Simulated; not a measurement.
## Redistribution: C4H9N + C2H6O → C4H8O + C2H7N

Species: C4H9N (cyclobutylamine) `NC1CCC1`, singlet; C2H6O (ethanol) `CCO`, singlet; C4H8O `OC1CCC1`, singlet; C2H7N `CCN`, singlet. The partners trade NH2 for OH; both sit on C, so the bond types are kept.

Shapes, held fixed at every level: PBE0-D4/def2-TZVP. Flexible molecules stand in one conformer, not always the lowest. Programs: an electronic-structure code. The zero-point and thermal change to 298 K, harmonic and unscaled (PBE0-D4/def2-TZVP), is -0.1 kJ/mol.

**Question.** Estimate ΔH(298 K) of this reaction.

**Answer.** The highest level, CCSD(T)/CBS estimate, gives ΔH(298 K) = -4.8 kJ/mol; the levels span -6.1 to -4.6. The column of differences is taken from that level and isn't an error. No measured value is set beside it here. The CBS estimate extrapolates MP2 from def2-TZVPP and def2-QZVPP and adds CCSD(T) − MP2 in the triple-zeta set, cores frozen. Core time is wall time times threads, on shared x86 and Arm servers, and rough.

| level | kind | ΔH(298 K) (kJ/mol) | less CCSD(T)/CBS estimate | core time (sum over the molecules) |
| --- | --- | --- | --- | --- |
| HF/def2-SVP | Hartree–Fock | -4.6 | +0.2 | – |
| r2SCAN-D4/def2-TZVPP | meta-GGA | -6.1 | -1.3 | 48 s |
| wB97X-V/def2-TZVPP | range-separated hybrid | -5.2 | -0.4 | 85 s |
| B2PLYP/def2-TZVPP | double hybrid | -5.2 | -0.4 | 52 s |
| CCSD(T)/def2-SVP | coupled cluster or CI | -4.8 | 0.0 | 53 s |
| CCSD/def2-SVP | coupled cluster or CI | -4.6 | +0.2 | – |
| CCSD(T)/CBS estimate | coupled cluster or CI | -4.8 | 0.0 | 30 min |

Timing: 20 of the runs behind this (inputs of 9 to 14 atoms) took 1.2 s to 3.1 min of wall time each (median 5.1 s), on 2 to 4 threads of Arm Neoverse V1 or Arm Neoverse V2 (where recorded). Of these: CCSD(T)/def2-SVP single point (4 runs), 1.2 to 7 s each; PBE0-D4/def2-TZVP vibrational analysis (4 runs), 47 s to 3.1 min each. Each time covers all that its run computed. Some hosts were shared with other jobs. The program was a development build.
